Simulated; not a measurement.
Relaxation of C$_{3}$H$_{6}$N$_{2}$O (12 atoms, charge 0, multiplicity 1), to a largest force component of 0.015 eV/Å in at most 40 steps.

Method: RKS PBE-D4/def2-SVP.

```xyz
12
Properties=species:S:1:pos:R:3
C -1.306 -2.069 0.797
C -0.366 -1.312 0.353
N 0.513 -0.672 -0.042
C 0.281 0.689 -0.448
N 1.434 1.358 -0.766
O -0.439 1.501 0.504
H -1.374 -3.082 0.577
H -2.095 -1.550 1.377
H -0.412 0.671 -1.306
H 1.312 2.273 -0.260
H 1.345 1.598 -1.715
H -0.063 2.372 0.306
```

**Question.** Where does it end, and by what steps?

**Answer.** It did not converge within its limit. After 39 steps the energy has fallen by 2.082 eV; H10 moved furthest, 1.43 Å.

| step | energy less start (eV) | largest force component (eV/Å) | accepted |
| --- | --- | --- | --- |
| 0 | 0.0000 | 5.160 | yes |
| 2 | -1.5739 | 0.686 | yes |
| 4 | -1.8467 | 0.356 | yes |
| 6 | -1.9432 | 0.406 | yes |
| 8 | -1.9447 | 0.592 | no |
| 10 | -1.9783 | 0.184 | yes |
| 12 | -1.9921 | 0.237 | yes |
| 14 | -1.9973 | 0.045 | yes |
| 16 | -1.9997 | 0.073 | yes |
| 18 | -2.0012 | 0.036 | yes |
| 20 | -2.0035 | 0.080 | yes |
| 22 | -2.0017 | 0.127 | no |
| 24 | -2.0048 | 0.106 | no |
| 26 | -2.0055 | 0.027 | yes |
| 28 | -2.0056 | 0.101 | yes |
| 30 | -2.0081 | 0.143 | yes |
| 32 | -2.0101 | 0.144 | yes |
| 34 | -2.0293 | 0.458 | yes |
| 36 | -2.0465 | 0.340 | yes |
| 38 | -2.0715 | 1.031 | yes |
| 39 | -2.0822 | 0.361 | yes |

```xyz
12
Properties=species:S:1:pos:R:3
C -1.261 -2.105 0.763
C -0.500 -1.028 0.630
N 0.247 -0.055 0.578
C 0.186 0.992 -0.452
N 1.462 1.023 -1.079
O -0.175 2.225 0.183
H -0.963 -3.047 0.278
H -2.185 -2.081 1.356
H -0.586 0.741 -1.220
H 2.208 1.167 -0.383
H 1.506 1.784 -1.769
H -1.108 2.162 0.491
```

Run time: 60 s on 2 threads of Intel(R) Xeon(R) Platinum 8488C (Sapphire Rapids) (shared host), peak memory 0.17 GiB.
